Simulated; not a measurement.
Molecule: C6H12, net charge 0, singlet state. 
Structure (B3LYP-D3(BJ)/def2-TZVP minimum search):
```
C
H 1 1.0922
C 1 1.5021 2 109.37
C 3 1.3308 1 128.21 2 -0.26
H 4 1.0866 3 117.34 1 -179.97
H 3 1.0884 4 117.53 5 0.00
C 4 1.4977 5 114.93 3 -179.97
H 7 1.0888 4 112.89 5 -179.99
H 7 1.0940 8 107.90 2 -122.54
H 7 1.0940 8 107.89 9 -114.74
C 1 1.5339 2 107.92 8 120.51
H 11 1.0910 1 111.12 2 -59.74
H 11 1.0923 12 108.36 1 -122.10
H 11 1.0932 12 107.84 13 -116.44
C 1 1.5340 2 107.92 8 -119.75
H 15 1.0910 1 111.12 2 59.72
H 15 1.0923 16 108.36 1 122.10
H 15 1.0932 16 107.83 17 116.45
```
Charge 0, spin multiplicity 1.


Quantity: enthalpy of formation at 298 K (from the atomisation energy, B3LYP-D3(BJ)/def2-TZVP harmonic zero-point and thermal terms from the program, and the atoms' enthalpies of formation in the G2/97 table; no spin-orbit terms, and no core term in the frozen-core levels), in eV. Correlated levels leave the core frozen unless marked. Open shells are spin-unrestricted. Spin-orbit coupling is left out. No relativistic terms. The coupled-cluster limit lacks core correlation, which all-electron functionals hold. CBS(X,Y): correlation extrapolated as X^-3; Hartree-Fock from the larger set.

```tsv
level	program	enthalpy of formation at 298 K (eV)	minus last row
PBE-D4/def2-TZVPD	unnamed code + dftd4	-1.85	-1.48
PBE0/def2-TZVP	unnamed code	-0.68	-0.31
PBE0/def2-TZVPD	unnamed code	-0.69	-0.32
r2SCAN0-D4/def2-TZVPD	unnamed code + dftd4	0.09	0.46
CAM-B3LYP/def2-TZVPD	unnamed code	-0.45	-0.08
SCS-MP2/6-31G	unnamed code	8.65	9.02
SCS-MP2/cc-pVQZ	unnamed code	-0.43	-0.06
CCSD/CBS(cc-pVTZ,cc-pVQZ)	unnamed code	0.65	1.02
CCSD(T)/aug-cc-pVTZ	unnamed code	0.86	1.23
CCSD(T)/CBS(cc-pVTZ,cc-pVQZ)	unnamed code	-0.37	0.00
```
